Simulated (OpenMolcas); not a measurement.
**A workflow on triplet LiCl**

We compute the energy (ROHF/STO-3G), then the energy (CASSCF(8,8)/STO-3G), then the energy (CASPT2(8,8)/STO-3G), then the energy, then the energy (SC-NEVPT2(8,8)/STO-3G), then the energy, then a single-point energy (MC-PDFT[tPBE](8,8)/STO-3G) of triplet LiCl. 

The results are computed with OpenMolcas 26.06.

**1. The system as given**

LiCl: 2 atoms, total charge 0, spin state triplet. SMILES of the parent species: `[Li][Cl]`. Geometry: a GFN2-xTB relaxation, a rough one for these elements and not checked as a minimum. That shape belongs to the parent species and isn't relaxed for this state.

Bond lengths: Li1–Cl2 1.957 Å.

**2. The energy at ROHF/STO-3G (run 1)**

Contents of struct.xyz:

```xyz
2

Li     0.832750    -0.297430     0.418580
Cl    -0.832750     0.297430    -0.418580
```

Contents of step1.inp:

```
&GATEWAY
 BasLib=$CurrDir
 Coord=struct.xyz
 Basis=STO-3G
 Group=NoSym

&SEWARD

&SCF
 UHF
 Spin=3
 PrOrbitals=1 1

&RASSCF
 FileOrb=$Project.UnaOrb
 Spin=3
 Nactel=2 0 0
 Inactive=9
 Ras2=2
 OutOrbitals=Canonical
 OrbListing=Nothing
```

The basis set STO-3G is read from a file made from the Basis Set Exchange's data (not shown).

Started as:

```console
export MOLCAS_MEM=1860
pymolcas step1.inp > step1.log
```

The program printed:

```text
--- Start Module: gateway ---
[...]
--- Stop Module: gateway /rc=_RC_ALL_IS_WELL_ ---
[...]
      Basis functions           14
[...]
--- Start Module: scf ---
[...]
       Convergence after  18 Iterations
[...]
::    Total SCF energy                               -461.8501133299
[...]
      Total spin, S                                     1.0001171874
[...]
--- Stop Module: scf /rc=_RC_ALL_IS_WELL_ ---
--- Start Module: rasscf ---
[...]
      Number of active orbitals                  2
[...]
      Spin quantum number                      1.0
[...]
      Active orbitals                            2
[...]
      Number of CSFs                             1
[...]
      Number of root(s) required                 1
[...]
      Convergence after  5 iterations
[...]
      printout of CI-coefficients larger than  0.05 for root  1
      energy=    -461.849955
      conf/sym  11     Coeff  Weight
             1  uu   1.00000 1.00000
      Natural orbitals and occupation numbers for root  1
      sym 1:   1.000000   1.000000
      ************************************************************************************************************************
      *                                                    Final results                                                     *
[...]
::    RASSCF root number  1 Total energy:   -461.84995482
[...]
      Total electronic charge=   20.000000
      Total            charge=   -0.000000
[...]
      Dipole Moment (debye):
      Origin of the operator (angstrom)=   -0.5544    0.1980   -0.2787
                   X= -3.6325E+00               Y=  1.2974E+00               Z= -1.8259E+00           Total=  4.2676E+00
      Quadrupole Moment (debye*angstrom):
[...]
--- Stop Module: rasscf /rc=_RC_ALL_IS_WELL_ ---
[...]
```

Wall time 2.6 s (1 thread of Intel Xeon Platinum 8375C at 2.90GHz (Ice Lake), shared host); peak memory 0.37 GiB.

**3. The energy at CASSCF(8,8)/STO-3G (run 2)**

struct.xyz is that of step 2.

Contents of step2.inp:

```
&GATEWAY
 BasLib=$CurrDir
 Coord=struct.xyz
 Basis=STO-3G
 Group=NoSym

&SEWARD

&RASSCF
 FileOrb=$CurrDir/step1.RasOrb
 Spin=3
 Nactel=8 0 0
 Inactive=6
 Ras2=8
 OrbListing=Nothing
 OrbAppear=Compact
```

The basis set STO-3G is read from a file made from the Basis Set Exchange's data (not shown).

Started as:

```console
export MOLCAS_MEM=1860
pymolcas step2.inp > step2.log
```

The program printed:

```text
--- Start Module: gateway ---
[...]
--- Stop Module: gateway /rc=_RC_ALL_IS_WELL_ ---
--- Start Module: seward ---
[...]
      Basis functions           14
--- Stop Module: seward /rc=_RC_ALL_IS_WELL_ ---
--- Start Module: rasscf ---
[...]
      Number of active orbitals                  8
[...]
      Spin quantum number                      1.0
[...]
      Active orbitals                            8
[...]
      Number of CSFs                          2352
[...]
      Number of root(s) required                 1
[...]
      Convergence after  8 iterations
[...]
      printout of CI-coefficients larger than  0.05 for root  1
      energy=    -461.854181
      conf/sym  11111111     Coeff  Weight
             1  222uu000  -0.99661 0.99324
            10  2u220u00   0.05556 0.00309
      Natural orbitals and occupation numbers for root  1
      sym 1:   1.999380   1.994039   1.998398   1.002946   0.995967   0.004574   0.002108   0.002589
      ************************************************************************************************************************
      *                                                    Final results                                                     *
[...]
::    RASSCF root number  1 Total energy:   -461.85418060
[...]
      Total electronic charge=   20.000000
      Total            charge=   -0.000000
[...]
      Dipole Moment (debye):
      Origin of the operator (angstrom)=   -0.5544    0.1980   -0.2787
                   X= -3.6804E+00               Y=  1.3145E+00               Z= -1.8499E+00           Total=  4.3238E+00
      Quadrupole Moment (debye*angstrom):
[...]
--- Stop Module: rasscf /rc=_RC_ALL_IS_WELL_ ---
[...]
```

It took 2.1 s on 1 thread of Intel Xeon Platinum 8375C at 2.90GHz (Ice Lake), shared host; peak memory 0.37 GiB.

**4. A single-point energy at CASPT2(8,8)/STO-3G (run 3)**

struct.xyz is that of step 3.

Contents of step3.inp:

```
>>> EXPORT MOLCAS_PRINT=2
&GATEWAY
BasLib=$CurrDir
Coord=struct.xyz
Basis=STO-3G
Group=NoSym
&SEWARD
&RASSCF
FileOrb=$CurrDir/step2.RasOrb
Spin=3
Nactel=8 0 0
Inactive=6
Ras2=8
OrbListing=Nothing
OrbAppear=Compact
&CASPT2
IPEA=0.25
Imaginary=0.1
Frozen=5
```

The basis set STO-3G is read from a file made from the Basis Set Exchange's data (not shown).

Started as:

```console
export MOLCAS_MEM=1860
pymolcas step3.inp > step3.log
```

The program printed:

```text
--- Start Module: gateway ---
[...]
--- Stop Module: gateway /rc=_RC_ALL_IS_WELL_ ---
[...]
      Basis functions           14
[...]
--- Start Module: rasscf ---
[...]
      Number of active orbitals                  8
[...]
      Spin quantum number                      1.0
[...]
      Active orbitals                            8
[...]
      Number of CSFs                          2352
[...]
      Number of root(s) required                 1
[...]
      Convergence after  5 iterations
[...]
      printout of CI-coefficients larger than  0.05 for root  1
      energy=    -461.854181
      conf/sym  11111111     Coeff  Weight
             1  222uu000   0.99661 0.99324
            10  2u220u00  -0.05557 0.00309
      Natural orbitals and occupation numbers for root  1
      sym 1:   1.999380   1.994038   1.998398   1.002947   0.995966   0.004575   0.002108   0.002589
      ************************************************************************************************************************
      *                                                    Final results                                                     *
[...]
::    RASSCF root number  1 Total energy:   -461.85418060
[...]
      Total electronic charge=   20.000000
      Total            charge=   -0.000000
[...]
      Dipole Moment (debye):
      Origin of the operator (angstrom)=   -0.5544    0.1980   -0.2787
                   X= -3.6804E+00               Y=  1.3145E+00               Z= -1.8499E+00           Total=  4.3238E+00
      Quadrupole Moment (debye*angstrom):
[...]
--- Stop Module: rasscf /rc=_RC_ALL_IS_WELL_ ---
--- Start Module: caspt2 ---
[...]
 ###    WARNING: User changed nr of frozen orbitals.                         ###
 ###############################################################################
[...]
      E2 (Variational):          -0.0002182853
      Total energy:            -461.8543988805
[...]
      Reference weight:           0.99994
[...]
::    CASPT2 Root  1     Total energy:   -461.85439888
[...]
--- Stop Module: caspt2 /rc=_RC_ALL_IS_WELL_ ---
[...]
```

Wall time 2.5 s (1 thread of Intel Xeon Platinum 8375C at 2.90GHz (Ice Lake), shared host); peak memory 0.37 GiB.

**5. A single-point energy at CASPT2[IPEA 0](8,8)/STO-3G (run 4)**

struct.xyz is that of step 4.

Contents of step4.inp:

```
&GATEWAY
  BasLib
  $CurrDir
  Coord
  struct.xyz
  Basis
  STO-3G
  Group
  NoSym

&SEWARD

&RASSCF
  FileOrb
  $CurrDir/step2.RasOrb
  Spin
  3
  Nactel
  8 0 0
  Inactive
  6
  Ras2
  8
  OrbListing
  Nothing
  OrbAppear
  Compact

&CASPT2
  IPEA
  0
  Imaginary
  0.1
  Frozen
  5
```

The basis set STO-3G is read from a file made from the Basis Set Exchange's data (not shown).

Started as:

```console
export MOLCAS_MEM=1860
pymolcas step4.inp > step4.log
```

The program printed:

```text
--- Start Module: gateway ---
[...]
--- Stop Module: gateway /rc=_RC_ALL_IS_WELL_ ---
[...]
      Basis functions           14
[...]
--- Start Module: rasscf ---
[...]
      Number of active orbitals                  8
[...]
      Spin quantum number                      1.0
[...]
      Active orbitals                            8
[...]
      Number of CSFs                          2352
[...]
      Number of root(s) required                 1
[...]
      Convergence after  5 iterations
[...]
      printout of CI-coefficients larger than  0.05 for root  1
      energy=    -461.854181
      conf/sym  11111111     Coeff  Weight
             1  222uu000   0.99661 0.99324
            10  2u220u00  -0.05557 0.00309
      Natural orbitals and occupation numbers for root  1
      sym 1:   1.999380   1.994038   1.998398   1.002947   0.995966   0.004575   0.002108   0.002589
      ************************************************************************************************************************
      *                                                    Final results                                                     *
[...]
::    RASSCF root number  1 Total energy:   -461.85418060
[...]
      Total electronic charge=   20.000000
      Total            charge=   -0.000000
[...]
      Dipole Moment (debye):
      Origin of the operator (angstrom)=   -0.5544    0.1980   -0.2787
                   X= -3.6804E+00               Y=  1.3145E+00               Z= -1.8499E+00           Total=  4.3238E+00
      Quadrupole Moment (debye*angstrom):
[...]
--- Stop Module: rasscf /rc=_RC_ALL_IS_WELL_ ---
--- Start Module: caspt2 ---
[...]
 ###    WARNING: User changed nr of frozen orbitals.                         ###
 ###############################################################################
[...]
      E2 (Variational):          -0.0002234985
      Total energy:            -461.8544040937
[...]
      Reference weight:           0.99993
[...]
::    CASPT2 Root  1     Total energy:   -461.85440409
[...]
--- Stop Module: caspt2 /rc=_RC_ALL_IS_WELL_ ---
[...]
```

It took 2.7 s on 1 thread of Intel Xeon Platinum 8375C at 2.90GHz (Ice Lake), shared host; peak memory 0.37 GiB.

**6. The energy at SC-NEVPT2(8,8)/STO-3G (run 5)**

struct.xyz is that of step 5.

Contents of step5.inp:

```
&gateway
 baslib = $CurrDir
 coord = struct.xyz
 basis = STO-3G
 group = NoSym

&seward

&rasscf
 fileorb = $CurrDir/step2.RasOrb
 spin = 3
 nactel = 8 0 0
 inactive = 6
 ras2 = 8
 orblisting = Nothing
 orbappear = Compact

&caspt2
 sc-nevpt2
 frozen = 5
```

The basis set STO-3G is read from a file made from the Basis Set Exchange's data (not shown).

Started as:

```console
export MOLCAS_MEM=1860
pymolcas step5.inp > step5.log
```

The program printed:

```text
--- Start Module: gateway ---
[...]
--- Stop Module: gateway /rc=_RC_ALL_IS_WELL_ ---
[...]
      Basis functions           14
[...]
--- Start Module: rasscf ---
[...]
      Number of active orbitals                  8
[...]
      Spin quantum number                      1.0
[...]
      Active orbitals                            8
[...]
      Number of CSFs                          2352
[...]
      Number of root(s) required                 1
[...]
      Convergence after  5 iterations
[...]
      printout of CI-coefficients larger than  0.05 for root  1
      energy=    -461.854181
      conf/sym  11111111     Coeff  Weight
             1  222uu000   0.99661 0.99324
            10  2u220u00  -0.05557 0.00309
      Natural orbitals and occupation numbers for root  1
      sym 1:   1.999380   1.994038   1.998398   1.002947   0.995966   0.004575   0.002108   0.002589
      ************************************************************************************************************************
      *                                                    Final results                                                     *
[...]
::    RASSCF root number  1 Total energy:   -461.85418060
[...]
      Total electronic charge=   20.000000
      Total            charge=   -0.000000
[...]
      Dipole Moment (debye):
      Origin of the operator (angstrom)=   -0.5544    0.1980   -0.2787
                   X= -3.6804E+00               Y=  1.3145E+00               Z= -1.8499E+00           Total=  4.3238E+00
      Quadrupole Moment (debye*angstrom):
[...]
--- Stop Module: rasscf /rc=_RC_ALL_IS_WELL_ ---
--- Start Module: caspt2 ---
[...]
 ###    WARNING: User changed nr of frozen orbitals.                         ###
 ###############################################################################
[...]
      E2 (Variational):          -0.0002228188
[...]
      E2 (Variational):          -0.0002215318
      Total energy:            -461.8544021270
[...]
      Reference weight:           0.99993
[...]
::    SC-NEVPT2 Root  1     Total energy:   -461.85440213
[...]
--- Stop Module: caspt2 /rc=_RC_ALL_IS_WELL_ ---
[...]
```

Run time: 3.3 s. Hardware: 1 thread of Intel Xeon Platinum 8375C at 2.90GHz (Ice Lake), shared host; peak memory 0.37 GiB.

**7. A single-point energy at PC-NEVPT2(8,8)/STO-3G (run 6)**

struct.xyz is that of step 6.

Contents of step6.inp:

```
>>> EXPORT MOLCAS_PRINT=2

&GATEWAY
 BasLib
 $CurrDir
 Coord
 struct.xyz
 Basis
 STO-3G
 Group
 NoSym

&SEWARD

&RASSCF
 FileOrb
 $CurrDir/step2.RasOrb
 Spin
 3
 Nactel
 8 0 0
 Inactive
 6
 Ras2
 8
 OrbListing
 Nothing
 OrbAppear
 Compact

&CASPT2
 PC-NEVPT2
 Frozen
 5
```

The basis set STO-3G is read from a file made from the Basis Set Exchange's data (not shown).

Started as:

```console
export MOLCAS_MEM=1860
pymolcas step6.inp > step6.log
```

The program printed:

```text
--- Start Module: gateway ---
[...]
--- Stop Module: gateway /rc=_RC_ALL_IS_WELL_ ---
[...]
      Basis functions           14
[...]
--- Start Module: rasscf ---
[...]
      Number of active orbitals                  8
[...]
      Spin quantum number                      1.0
[...]
      Active orbitals                            8
[...]
      Number of CSFs                          2352
[...]
      Number of root(s) required                 1
[...]
      Convergence after  5 iterations
[...]
      printout of CI-coefficients larger than  0.05 for root  1
      energy=    -461.854181
      conf/sym  11111111     Coeff  Weight
             1  222uu000   0.99661 0.99324
            10  2u220u00  -0.05557 0.00309
      Natural orbitals and occupation numbers for root  1
      sym 1:   1.999380   1.994038   1.998398   1.002947   0.995966   0.004575   0.002108   0.002589
      ************************************************************************************************************************
      *                                                    Final results                                                     *
[...]
::    RASSCF root number  1 Total energy:   -461.85418060
[...]
      Total electronic charge=   20.000000
      Total            charge=   -0.000000
[...]
      Dipole Moment (debye):
      Origin of the operator (angstrom)=   -0.5544    0.1980   -0.2787
                   X= -3.6804E+00               Y=  1.3145E+00               Z= -1.8499E+00           Total=  4.3238E+00
      Quadrupole Moment (debye*angstrom):
[...]
--- Stop Module: rasscf /rc=_RC_ALL_IS_WELL_ ---
--- Start Module: caspt2 ---
[...]
 ###    WARNING: User changed nr of frozen orbitals.                         ###
 ###############################################################################
[...]
      E2 (Variational):          -0.0002228188
[...]
      E2 (Variational):          -0.0002215318
      Total energy:            -461.8544021270
[...]
      Reference weight:           0.99993
[...]
::    PC-NEVPT2 Root  1     Total energy:   -461.85440341
[...]
--- Stop Module: caspt2 /rc=_RC_ALL_IS_WELL_ ---
[...]
```

Run time: 3.3 s. Hardware: 1 thread of Intel Xeon Platinum 8375C at 2.90GHz (Ice Lake), shared host; peak memory 0.37 GiB.

**8. A single-point energy at MC-PDFT[tPBE](8,8)/STO-3G (run 7)**

struct.xyz is that of step 7.

Contents of step7.inp:

```
>>> EXPORT MOLCAS_PRINT=2

&GATEWAY
  BasLib=$CurrDir
  Coord=struct.xyz
  Basis=STO-3G
  Group=NoSym

&SEWARD

&RASSCF
  FileOrb=$CurrDir/step2.RasOrb
  Spin=3
  Nactel=8 0 0
  Inactive=6
  Ras2=8
  OrbListing=Nothing
  OrbAppear=Compact

&MCPDFT
  KSDFT=T:PBE
```

The basis set STO-3G is read from a file made from the Basis Set Exchange's data (not shown).

Started as:

```console
export MOLCAS_MEM=1860
pymolcas step7.inp > step7.log
```

The program printed:

```text
--- Start Module: gateway ---
[...]
--- Stop Module: gateway /rc=_RC_ALL_IS_WELL_ ---
[...]
      Basis functions           14
[...]
--- Start Module: rasscf ---
[...]
      Number of active orbitals                  8
[...]
      Spin quantum number                      1.0
[...]
      Active orbitals                            8
[...]
      Number of CSFs                          2352
[...]
      Number of root(s) required                 1
[...]
      Convergence after  5 iterations
[...]
      printout of CI-coefficients larger than  0.05 for root  1
      energy=    -461.854181
      conf/sym  11111111     Coeff  Weight
             1  222uu000   0.99661 0.99324
            10  2u220u00  -0.05557 0.00309
      Natural orbitals and occupation numbers for root  1
      sym 1:   1.999380   1.994038   1.998398   1.002947   0.995966   0.004575   0.002108   0.002589
      ************************************************************************************************************************
      *                                                    Final results                                                     *
[...]
::    RASSCF root number  1 Total energy:   -461.85418060
[...]
      Total electronic charge=   20.000000
      Total            charge=   -0.000000
[...]
      Dipole Moment (debye):
      Origin of the operator (angstrom)=   -0.5544    0.1980   -0.2787
                   X= -3.6804E+00               Y=  1.3145E+00               Z= -1.8499E+00           Total=  4.3238E+00
      Quadrupole Moment (debye*angstrom):
[...]
--- Stop Module: rasscf /rc=_RC_ALL_IS_WELL_ ---
--- Start Module: mcpdft ---
[...]
 ###    WARNING: Deprecation warning: KSDF should be replaced                ###
 ###    with FUNC keyword                                                    ###
 ###############################################################################
[...]
::    MCPDFT root number  1 Total energy:   -462.24876148
--- Stop Module: mcpdft /rc=_RC_ALL_IS_WELL_ ---
[...]
```

It took 2.3 s on 1 thread of Intel Xeon Platinum 8375C at 2.90GHz (Ice Lake), shared host; peak memory 0.37 GiB.

**9. Results**

| quantity | value |
| --- | --- |
| run 1, ROHF/STO-3G: total energy | -461.84995 Eh |
| run 1, ROHF/STO-3G: dipole moment | 4.27 D |
| run 2, CASSCF(8,8)/STO-3G: total energy | -461.85418 Eh |
| run 2, CASSCF(8,8)/STO-3G: dipole moment (CASSCF density) | 4.32 D |
| run 3, CASPT2(8,8)/STO-3G: total energy | -461.85440 Eh |
| run 3, CASPT2(8,8)/STO-3G: dipole moment (CASSCF density) | 4.32 D |
| run 4, CASPT2[IPEA 0](8,8)/STO-3G: total energy | -461.85440 Eh |
| run 4, CASPT2[IPEA 0](8,8)/STO-3G: dipole moment (CASSCF density) | 4.32 D |
| run 5, SC-NEVPT2(8,8)/STO-3G: total energy | -461.85440 Eh |
| run 5, SC-NEVPT2(8,8)/STO-3G: dipole moment (CASSCF density) | 4.32 D |
| run 6, PC-NEVPT2(8,8)/STO-3G: total energy | -461.85440 Eh |
| run 6, PC-NEVPT2(8,8)/STO-3G: dipole moment (CASSCF density) | 4.32 D |
| run 7, MC-PDFT[tPBE](8,8)/STO-3G: total energy | -462.24876 Eh |
| run 7, MC-PDFT[tPBE](8,8)/STO-3G: dipole moment (CASSCF density) | 4.32 D |
